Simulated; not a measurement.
Bulk modulus B0 (GPa) of elemental solids other than molecular ones (35 solids), computed with PBE (PAW) and with PBE-D3(BJ) (plane waves, PAW). The set holds measured phases with no doubt noted on the run or the magnetic state but for the caveats below. 1 more of the class have both values but aren't in it, for one of these reasons: built or high-temperature cells, doubts on the run or the magnetic state, unlike cells, values of zero, layered or molecular crystals. Solids without a value at one level (not run, failed, or a magnetic order lost), or held back for tests, aren't counted.

Every twentieth of the way through the set, in order of the shift (worked out from unrounded values):

| solid | PBE | PBE-D3(BJ) | shift (%) |
|---|---|---|---|
| diamond | 433 | 442 | +2.0 |
| hcp Zr | 93.3 | 97.7 | +4.7 |
| bcc W | 303 | 318 | +5.1 |
| bcc Ta | 194 | 206 | +6.1 |
| hcp Tc | 300 | 318 | +6.2 |
| diamond-structure Ge | 59.0 | 62.8 | +6.5 |
| fcc Sr | 11.6 | 12.4 | +6.8 |
| bcc Fe | 197 | 212 | +8.0 |
| hcp Be | 123 | 133 | +8.5 |
| bcc V | 182 | 198 | +8.5 |
| fcc Ni | 197 | 217 | +9.7 |
| grey tin (α-Sn) | 35.1 | 38.7 | +10.5 |
| hcp Mg | 36.0 | 39.9 | +10.8 |
| fcc Al | 76.9 | 86.1 | +11.9 |
| white tin (β-Sn) | 47.6 | 53.9 | +13.2 |
| fcc Pb | 39.2 | 44.8 | +14.2 |
| bcc Na | 7.77 | 8.90 | +14.5 |
| bcc K | 3.58 | 4.15 | +16.0 |
| body-centred tetragonal In | 35.5 | 41.7 | +17.3 |
| fcc Cu | 141 | 167 | +18.3 |
| hcp Tl | 26.2 | 32.0 | +22 |

The shift from PBE to PBE-D3(BJ) has a median of +9.7 %, and eight in ten lie between +5.3 % and +16.9 %; PBE-D3(BJ) is the larger in 35 and the smaller in 0 of 35. Each level is at its own cell, so the shift holds the change of volume too.

The program's runs of these crystals have no spin polarisation, but for bcc Fe, fcc Ni.

Density-functional runs with spin start from parallel moments for bcc Fe, parallel moments for fcc Ni.

Spin–orbit coupling is left out, also for the solids with elements from indium on (bcc Ta, body-centred tetragonal In, fcc Pt, bcc Ba, white tin (β-Sn), grey tin (α-Sn), bcc W, hcp Tl, bcc Cs, fcc Pb and 1 more); its size isn't shown.

In the program's fits of the non-cubic solids, shape and atoms are relaxed at each volume.

Caveats cover the rows that aren't shown too.

Each level is taken at its own relaxed cell. Caveats: the cell is over a tenth larger than the published one: the level's own overestimate first of all, though another phase or state, or a fault of the published cell, is possible (PBE: hcp Tl); the gap of the solid is closed in this run (diamond-structure Ge). The program's density-functional and Hartree–Fock values are scalar-relativistic unless marked +SOC, with PAW data made under PBE.
